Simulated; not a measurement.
## What a trial cell of VW₃ relaxes into

Computed with DFT PBE, scalar-relativistic, plane waves, PAW. Cutoff 420 eV, Γ-centred k mesh, Gaussian smearing, no spin polarisation in the final step.

VW₃ was placed on the ReO3 structure type (Pm-3m, No. 221), with V in place of Re, W in place of O, at a guessed volume.

```
CELL_PARAMETERS angstrom
4.09513 0.00000 0.00000
0.00000 4.09513 0.00000
0.00000 0.00000 4.09513
ATOMIC_POSITIONS crystal
V 0.00000 0.00000 0.00000
W 0.50000 0.00000 0.00000
W 0.00000 0.50000 0.00000
W 0.00000 0.00000 0.50000
```

Cell and atoms relax at zero pressure; the relaxation can't lower the symmetry of the start. After a coarse first stage the cell is made exact in the group found at 0.06 Å.

Formation energies are uncorrected and refer to the elements' standard structures at the same level.

Describe the relaxed structure.

It keeps Pm-3m (No. 221). The result has the ReO3 structure. Conventional cell: a = 4.532 Å. V is coordinated by 6 W at 2.27 Å; W is coordinated by 2 V at 2.27 Å.

```xyz
4
Lattice="4.5317 0.0000 0.0000 0.0000 4.5317 0.0000 0.0000 0.0000 4.5317" Properties=species:S:1:pos:R:3 pbc="T T T"
V     0.0000    0.0000    0.0000
W     2.2659    0.0000    0.0000
W     0.0000    2.2659    0.0000
W     0.0000    0.0000    2.2659
```

What are its volume, energy, density and gap?

The volume per atom is 23.27 Å³. The density is 10.75 g/cm³. The energy over the elements is 2.64 eV/atom and the gap on the 10×10×10 mesh is 0 eV (a metal).

The final run used a 10×10×10 mesh on its 4-atom cell and 0.10 eV smearing. For metals, differences of a few meV/atom aren't resolved. Spin–orbit coupling is left out. A structure relaxed within its symmetry needn't be a true minimum. The steps took about 120 core-seconds in all.

Cost: 3 runs of about 1.9 core-minutes in all, on AMD EPYC (Zen 3) (shared hosts).